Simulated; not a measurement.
in.yaml

```yaml
crystal:
  periodic: [false, false, false]
  atoms:
    - {symbol: B, position_ang: [0.000000, 0.000000, 1.320500]}
    - {symbol: O, position_ang: [0.000000, 0.000000, -0.008600]}
    - {symbol: B, position_ang: [0.000000, 0.000000, -1.311900]}
basis:
  gaussian: {orbitals: cc-pVDZ}
total_charge: 1
magnetization: {spin_polarized: true, initial_magnetization: 1}
correlation: {method: ccsdt_q, electrons: outside_noble_gas}
```

```sh
$ dft run in.yaml --threads 1 --pin off --events-out ev --progress --plain --max-ram 2393MiB
```

The program prints:

```
730 factors; integrals over basis functions are off by at most 1.5e-7 eV
mean field evaluation 1: about -3361.8232 eV, gradient 4.3e1 eV
mean field evaluation 2: about -3361.8820 eV, gradient 4.3e1 eV
mean field evaluation 4: about -3368.9964 eV, gradient 2.8e0 eV
mean field evaluation 8: about -3369.2045 eV, gradient 9.3e-1 eV
mean field evaluation 16: about -3369.6067 eV, gradient 1.5e-3 eV
mean field evaluation 32: about -3369.6515 eV, gradient 3.4e-3 eV
mean field evaluation 64: about -3369.1321 eV, gradient 2.4e-6 eV
mean field evaluation 96: about -3369.4369 eV, gradient 1.6e0 eV
mean field evaluation 128: about -3369.4266 eV, gradient 4.5e-1 eV
mean field evaluation 160: about -3367.9271 eV, gradient 2.5e-1 eV
...
cycle  23  -8.27810886 eV  change    4.7e-5 eV  update   4.2e-5
cycle  24  -8.27807982 eV  change    2.9e-5 eV  update   2.9e-5
cycle  25  -8.27807201 eV  change    7.8e-6 eV  update   2.2e-5
cycle  26  -8.27809639 eV  change   -2.4e-5 eV  update   1.3e-5
cycle  27  -8.27808477 eV  change    1.2e-5 eV  update   8.4e-6
cycle  28  -8.27808751 eV  change   -2.7e-6 eV  update   6.2e-6
cycle  29  -8.27808208 eV  change    5.4e-6 eV  update   3.8e-6
cycle  30  -8.27807559 eV  change    6.5e-6 eV  update   2.0e-6
cycle  31  -8.27807589 eV  change   -3.0e-7 eV  update   1.3e-6
cycle  32  -8.27807593 eV  change   -4.5e-8 eV  update   7.9e-7
perturbative correction -0.06631205 eV, -0.0024369229 hartree
Total energy: -3377.99593339 eV, -124.1390608643 hartree
```

Ran on 1 thread of Intel Xeon 6975P-C, shared host: 27 s wall, 0.39 GiB peak host memory.
